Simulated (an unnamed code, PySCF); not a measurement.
Dimer: HF (SMILES F) (first 2 atoms) with CH4 (SMILES C); geometry from B3LYP-D3(BJ)/def2-TZVP, rigid monomers moved along the line of their centres of mass till H2···C3 is 2.64 Å.
(charge 0, multiplicity 1):
```xyz
7

F     -0.309    -0.024    -0.317
H     -0.249    -0.011     0.608
C     -0.013    -0.033     3.234
H     -0.216     0.983     2.894
H      0.065    -0.027     4.319
H     -0.827    -0.699     2.947
H      0.930    -0.389     2.818
```

Counterpoise-corrected where a basis set is named; no monomer relaxation.

Correlated levels freeze the cores. CBS: X⁻³ extrapolation of the correlation energy, Hartree–Fock from the larger set.

Codes used: unnamed code (Gaussian basis) for Hartree–Fock, density functionals and correlated methods; PySCF for the dispersion terms. Values without a source in brackets are computed.

PBE/def2-TZVPPD gives -58.3 meV for the interaction energy.

Problem. Predict the shift from PBE, with its sign, for: PBE-D3(BJ)/def2-TZVPPD, r2SCAN/def2-TZVPPD, B3LYP/def2-TZVPPD, wB97M-V/def2-TZVPPD, MP2/CBS(aug-cc-pVDZ, aug-cc-pVTZ), CCSD(T)/CBS(aug-cc-pVDZ, aug-cc-pVTZ).

Solution. PBE-D3(BJ)/def2-TZVPPD -16.9; r2SCAN/def2-TZVPPD -6.7; B3LYP/def2-TZVPPD 21.0; wB97M-V/def2-TZVPPD -0.2; MP2/CBS(aug-cc-pVDZ, aug-cc-pVTZ) -0.6; CCSD(T)/CBS(aug-cc-pVDZ, aug-cc-pVTZ) -3.0 meV. 1 of 6 lie above PBE; the widest gap is to B3LYP/def2-TZVPPD.

The unnamed code is a first-principles code.
